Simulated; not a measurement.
Debugging a single point from an input written key by key of C3H4FN, SMILES CC(F)=C=N (the DFT code, driven from Python).

`deck_c3h4fn.py`:
```python
"""C3H4FN through the session interface."""

import dft as az

deck = {
    "crystal": {
        "periodic": [False, False, False],
        "atoms": [
            {"symbol": "C", "position_ang": [0.0947, -1.2202, -0.6356]},
            {"symbol": "C", "position_ang": [0.405, -0.0218, 0.2189]},
            {"symbol": "F", "position_ang": [1.5682, -0.0518, 0.8464]},
            {"symbol": "C", "position_ang": [-0.2761, 1.0332, 0.3961]},
            {"symbol": "N", "position_ang": [-1.0375, 1.9506, 0.5394]},
            {"symbol": "H", "position_ang": [-0.8721, -1.6384, -0.2945]},
            {"symbol": "H", "position_ang": [0.873, -1.9195, -0.6307]},
            {"symbol": "H", "position_ang": [-0.0638, -0.8361, -1.6895]},
            {"symbol": "H", "position_ang": [-0.6028, 2.6578, 1.2325]},
        ],
    },
    "basis": {"gaussian": {"orbitals": "def2-SVP"}},
    "hamiltonian": {"xc": "pbe0"},
}
session = az.Session.from_dict(deck)
r = session.execute().report

print("reference energy %16.6f eV" % r["reference_energy_ev"])
print("total energy     %16.6f eV" % r["free_energy_ev"])
print("occupied orbitals outside the frozen core (up, down):", r["n_occupied"], " frozen:", r["n_frozen"], " virtual:", r["n_virtual"])
symbols = ["C", "C", "F", "C", "N", "H", "H", "H", "H"]
field = r["mean_field"]
print("<S^2> =", round(abs(field["state"]["spin_squared"]), 4), " all-electron relativity setting:", field["relativity"])
print("passes:", field["passes"])
if "symmetry" in field:
    print("occupied orbitals by irrep:", field["symmetry"]["occupied"])
```

```console
$ python deck_c3h4fn.py
Traceback (most recent call last):
  File "deck_c3h4fn.py", line 24, in <module>
    r = session.execute().report
        ^^^^^^^^^^^^^^^
AttributeError: 'dft.Session' object has no attribute 'execute'
```

Why does it end like this?

The fault: a session has to be planned before it's executed. Mended:

```diff
--- before
+++ after
@@ -23,3 +23,3 @@
 session = az.Session.from_dict(deck)
-r = session.execute().report
+r = session.plan(threads=1).execute().report
```

With that change:

```console
$ python deck_c3h4fn.py
reference energy     -7365.355941 eV
total energy         -7365.355941 eV
occupied orbitals outside the frozen core (up, down): [19, 19]  frozen: 0  virtual: [71, 71]
<S^2> = 0.0  all-electron relativity setting: none
passes: {'evaluations': 17, 'products': 13}
occupied orbitals by irrep: [{'A': 19}, {'A': 19}]
```

Notes:
- Total energies depend on the basis set; only differences at equal settings carry meaning.
- The geometry is a force-field or estimated start, not a minimum of this method, and the basis set is short of its limit.
- Timing: 1 s on 1 thread of AMD EPYC 9R45 96-Core Processor (Zen 5) (shared host), peak memory 0.21 GiB.
